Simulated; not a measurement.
Spin states of BF, started from a rough parent molecule geometry. Each multiplicity (1, 3) was relaxed separately, from its own r2SCANh/def2-TZVP geometry; that of the singlet:

```xyz
2

B     -0.3357    -0.2787    -0.4569
F      0.3357     0.2787     0.4569
```

Charge 0. Energies are electronic, without zero-point terms. Runs at multiplicity 5 are not shown (unconverged, doubtful or too high), so this orders the listed states alone. The multiplicity alone is fixed; the spatial state is the one that the search reached.

What spin state does frozen-core CCSD(T)/def2-TZVP (restricted for the singlet, unrestricted otherwise) prefer here?

Singlet < triplet. The singlet lies lowest; the triplet follows 83.1 kcal/mol above it.

```tsv
state	ΔE (kcal/mol)	<S²> of the reference	point group	bonding	Hessian
singlet	0.0	0.00	C∞v	same bonds	minimum
triplet	83.1	2.00	C∞v	same bonds	minimum
```

- singlet: Bonds (Å): B1–F2 1.273.
- triplet: Distances (Å): B1–F2 1.318.
